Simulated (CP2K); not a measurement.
# CH6NSi (SMILES C[SiH]N): PM3

What is the vertical doublet–quartet gap of CH6NSi at PM3? 

The calculation is run with CP2K 2026.2.

4 further runs of the same task are left out: 4 set aside as unsound or not needed.

## 1. The structure to begin with

CH6NSi: 9 atoms, total charge 0, spin state doublet. As SMILES, `C[SiH]N`. The shape is that of a GFN2-xTB optimisation. This is one conformer, not always the lowest.

Bond lengths: C1–Si2 1.896 Å, Si2–N3 1.736 Å, C1–H4 1.089 Å, C1–H5 1.085 Å, C1–H6 1.086 Å, Si2–H7 1.464 Å, N3–H8 1.006 Å, N3–H9 1.007 Å. Some angles: C1–Si2–N3 106.6°, C1–Si2–H7 114.1°, N3–Si2–H7 104.9°, Si2–C1–H4 110.3°, Si2–C1–H5 110.8°, Si2–C1–H6 112.2°, Si2–N3–H8 118.9°, Si2–N3–H9 119.2°, H4–C1–H5 107.9°, H4–C1–H6 107.8°.

## 2. Energy and forces at PM3

File qs.inp:

```
&FORCE_EVAL
  METHOD QUICKSTEP
  &DFT
    MULTIPLICITY 2
    LSD T
    &QS
      METHOD PM3
      EPS_DEFAULT 1.0E-10
      &SE
        &COULOMB
          CUTOFF [angstrom] 50
          RC_RANGE [angstrom] 0
        &END COULOMB
        &EXCHANGE
          CUTOFF [angstrom] 50
          RC_RANGE [angstrom] 0
        &END EXCHANGE
      &END SE
    &END QS
    # cluster boundary conditions
    &POISSON
      PERIODIC NONE
      POISSON_SOLVER ANALYTIC
    &END POISSON
    # self-consistent field
    &SCF
      SCF_GUESS ATOMIC
      EPS_SCF 1.0E-07
      MAX_SCF 40
      &OT
        MINIMIZER DIIS
        PRECONDITIONER FULL_ALL
      &END OT
      &OUTER_SCF
        EPS_SCF 1.0E-07
        MAX_SCF 8
      &END OUTER_SCF
    &END SCF
    &PRINT
      &MOMENTS
        PERIODIC F
        REFERENCE COM
        MAX_MOMENT 1
      &END MOMENTS
      &MO_CUBES
        NLUMO 5
        NHOMO -1
        WRITE_CUBE F
      &END MO_CUBES
      &HIRSHFELD OFF
      &END HIRSHFELD
    &END PRINT
  &END DFT
  &SUBSYS
    &CELL
      ABC 19.1 19 19.4
      PERIODIC NONE
    &END CELL
    &COORD
      UNIT bohr
      C     -1.3032307     1.5569643    -1.5414307
      Si     1.6705179     0.3565535     0.0585248
      N      0.7180581    -1.9147083     2.2244155
      H     -2.3973822    -0.0180091    -2.2861907
      H     -0.8377912     2.7979663    -3.1068987
      H     -2.5087248     2.6037969    -0.2515792
      H      3.4112391    -0.9630422    -1.6401311
      H      2.0432475    -2.8487432     3.2185059
      H     -0.7959526    -1.5707593     3.3248030
    &END COORD
    &TOPOLOGY
      &CENTER_COORDINATES
      &END CENTER_COORDINATES
    &END TOPOLOGY
  &END SUBSYS
  &PRINT
    &FORCES ON
    &END FORCES
  &END PRINT
&END FORCE_EVAL
&GLOBAL
  PROJECT qs
  RUN_TYPE ENERGY_FORCE
  PRINT_LEVEL MEDIUM
&END GLOBAL
```

The run is started by

```
OMP_NUM_THREADS=1 cp2k.psmp qs.inp > qs.out
```

The program printed, shortened:

```text
CP2K| version string:                                       CP2K version 2026.2
[...]
 GLOBAL| Method name                                                        CP2K
[...]
 GLOBAL| Run type                                                   ENERGY_FORCE
[...]
                             - Atoms:                                          9
[...]
                             - Spherical basis functions:                     18
[...]
 Number of electrons:                                                         10
[...]
     1 OT DIIS     0.15E+00    0.0     0.21359855       -12.7407952622 -1.27E+01
[...]
    19 OT DIIS     0.15E+00    0.0     0.00000006       -16.3811526249 -5.13E-12
  *** SCF run converged in    19 steps ***
  Core-core repulsion energy [eV]:                            844.83490992726138
  Core Hamiltonian energy [eV]:                              -662.96608753572605
  Two-electron integral energy [eV]:                        -1255.24530896257806
  Electronic energy [eV]:                                   -1290.58874201701519
  Total energy [eV]:                                         -445.75383208975381
  Atomic reference energy [eV]:                               445.63884024369645
  Heat of formation [kcal/mol]:                                -2.65177517638460
[...]
 SE_DIPOLE| Moment [Debye]          0.71451081       0.49344543      -0.93110183
 SE_DIPOLE| Derivative [a.u.]       0.00000000       0.00000000       0.00000000
 *** WARNING in qs_scf_post_se.F:140 :: Printing of MO cube files not ***
 *** implemented for Semi-Empirical method.                           ***
 ENERGY| Total FORCE_EVAL ( QS ) energy [hartree]            -16.381152624928429
 FORCES| Atomic forces [hartree/bohr]
 FORCES|   Atom     x               y               z               |f|
 FORCES|      1  1.47205637E-02 -4.06108293E-03  4.13636438E-03   1.58207743E-02
 FORCES|      2 -1.47337270E-02  7.58048012E-03 -7.77475487E-03   1.83028196E-02
 FORCES|      3 -3.63985954E-03 -9.65159535E-03  2.19046293E-02   2.42118701E-02
 FORCES|      4 -3.04356375E-03 -3.13124467E-03 -2.32059582E-03   4.94501147E-03
 FORCES|      5  8.61973220E-04  3.80115181E-03 -4.76632652E-03   6.15707897E-03
 FORCES|      6 -2.20061290E-03  2.52118667E-03  4.11404159E-03   5.30324595E-03
 FORCES|      7  7.11874282E-03  1.23850352E-03 -7.80731333E-03   1.06378819E-02
 FORCES|      8 -6.37143467E-03  3.28506869E-03 -3.76120271E-03   8.09527651E-03
 FORCES|      9  7.28791819E-03 -1.58246787E-03 -3.72484203E-03   8.33621043E-03
 FORCES| Sum    -9.02056208E-17 -2.08166817E-17  2.25514052E-16
 FORCES| Total atomic force                                       2.43776487E-16
[...]
```

It took 0.82 s on 1 thread of Arm Neoverse V2, shared host.

## 3. The quartet

File calc.inp:

```
&GLOBAL
   PROJECT calc
   RUN_TYPE ENERGY_FORCE
   PRINT_LEVEL MEDIUM
&END GLOBAL

&FORCE_EVAL
   METHOD QS
   &DFT
      MULTIPLICITY 4
      LSD T
      &QS
         METHOD PM3
         EPS_DEFAULT 1.0E-10
         &SE
            &COULOMB
               CUTOFF [angstrom] 50
               RC_RANGE [angstrom] 0
            &END COULOMB
            &EXCHANGE
               CUTOFF [angstrom] 50
               RC_RANGE [angstrom] 0
            &END EXCHANGE
         &END SE
      &END QS
      &POISSON
         PERIODIC NONE
         POISSON_SOLVER ANALYTIC
      &END POISSON
      ! self-consistent field
      &SCF
         SCF_GUESS ATOMIC
         EPS_SCF 1.0E-07
         MAX_SCF 100
         ADDED_MOS 4
         &DIAGONALIZATION
            ALGORITHM STANDARD
         &END DIAGONALIZATION
         &MIXING
            METHOD DIRECT_P_MIXING
            ALPHA 0.4
         &END MIXING
      &END SCF
      ! extra output
      &PRINT
         &MOMENTS
            PERIODIC F
            REFERENCE COM
            MAX_MOMENT 1
         &END MOMENTS
         &MO ON
            ENERGIES T
            OCCUPATION_NUMBERS T
            NDIGITS 6
            &EACH
               QS_SCF 0
            &END EACH
            ADD_LAST NUMERIC
         &END MO
         &HIRSHFELD OFF
         &END HIRSHFELD
      &END PRINT
   &END DFT
   &SUBSYS
      ! box in angstrom
      &CELL
         ABC 19.1 19 19.4
         PERIODIC NONE
      &END CELL
      &COORD
         UNIT bohr
         C     -1.3032307     1.5569643    -1.5414307
         Si     1.6705179     0.3565535     0.0585248
         N      0.7180581    -1.9147083     2.2244155
         H     -2.3973822    -0.0180091    -2.2861907
         H     -0.8377912     2.7979663    -3.1068987
         H     -2.5087248     2.6037969    -0.2515792
         H      3.4112391    -0.9630422    -1.6401311
         H      2.0432475    -2.8487432     3.2185059
         H     -0.7959526    -1.5707593     3.3248030
      &END COORD
      &TOPOLOGY
         &CENTER_COORDINATES
         &END CENTER_COORDINATES
      &END TOPOLOGY
   &END SUBSYS
   ! extra output
   &PRINT
      &FORCES ON
      &END FORCES
   &END PRINT
&END FORCE_EVAL
```

The run is started by

```
OMP_NUM_THREADS=1 cp2k.psmp -i calc.inp > calc.out 2>&1
```

The program printed, shortened:

```text
CP2K| version string:                                       CP2K version 2026.2
[...]
 GLOBAL| Method name                                                        CP2K
[...]
 GLOBAL| Run type                                                   ENERGY_FORCE
[...]
                             - Atoms:                                          9
[...]
                             - Spherical basis functions:                     18
[...]
 Number of electrons:                                                         11
[...]
     1 P_Mix/Diag. 0.40E+00    0.0     0.43370874       -11.6805141984 -1.17E+01
[...]
    28 DIIS/Diag.  0.83E-07    0.0     0.00000008       -16.2754123143 -2.27E-13
  *** SCF run converged in    28 steps ***
  Core-core repulsion energy [eV]:                            844.83490992726138
  Core Hamiltonian energy [eV]:                              -649.26626521907201
  Two-electron integral energy [eV]:                        -1276.89027323533855
  Electronic energy [eV]:                                   -1287.71140183674129
  Total energy [eV]:                                         -442.87649190947997
  Atomic reference energy [eV]:                               445.63884024369645
  Heat of formation [kcal/mol]:                                63.70127093660578
[...]
 ENERGY| Total FORCE_EVAL ( QS ) energy [hartree]            -16.275412314349261
 FORCES| Atomic forces [hartree/bohr]
 FORCES|   Atom     x               y               z               |f|
 FORCES|      1  1.94419394E-02  7.31413042E-04  4.36657700E-03   1.99396832E-02
 FORCES|      2 -8.33670410E-03  2.59451809E-02 -5.45030626E-02   6.09363347E-02
 FORCES|      3  5.73028063E-04 -4.36661532E-03  7.90279977E-02   7.91506166E-02
 FORCES|      4 -2.44755638E-03 -3.87052407E-03 -1.85162775E-03   4.93963704E-03
 FORCES|      5 -5.39010471E-04  3.78738477E-03 -4.94976398E-03   6.25579565E-03
 FORCES|      6 -2.37943761E-03  2.47851228E-03  4.17839044E-03   5.40959270E-03
 FORCES|      7  7.75795751E-03  5.44135156E-03 -8.60006594E-03   1.27966928E-02
 FORCES|      8 -9.24477325E-03 -1.29307581E-02 -7.98551879E-03   1.77887281E-02
 FORCES|      9 -4.82544314E-03 -1.72159451E-02 -9.68292606E-03   2.03330451E-02
 FORCES| Sum    -2.46330734E-16  1.52655666E-16 -6.24500451E-17
 FORCES| Total atomic force                                       2.96449980E-16
[...]
```

Run time: 0.22 s. Hardware: 1 thread of Arm Neoverse V2, shared host.

## 4. Outcome

At PM3:

| quantity | value |
| --- | --- |
| doublet: total energy | -16.38115 Eh |
| doublet: dipole moment | 1.27 D |
| doublet: heat of formation at this unrelaxed shape | -2.7 kcal/mol |
| doublet: largest force on an atom | 1.245 eV/Å |
| quartet: total energy | -16.27541 Eh |
| quartet: dipole moment | 2.68 D |
| quartet: HOMO energy (highest over α and β) | -6.21 eV |
| quartet: LUMO energy (lowest over α and β) | -2.50 eV |
| quartet: heat of formation at this unrelaxed shape | 63.7 kcal/mol |
| quartet: largest force on an atom | 4.070 eV/Å |
| vertical energy of the quartet above the doublet | 2.877 eV |

What this shows: At this shape the quartet lies 2.88 eV (66 kcal/mol) above the doublet. The largest force (doublet) is 1.25 eV/Å: the shape isn't a stationary point for this species at this level.
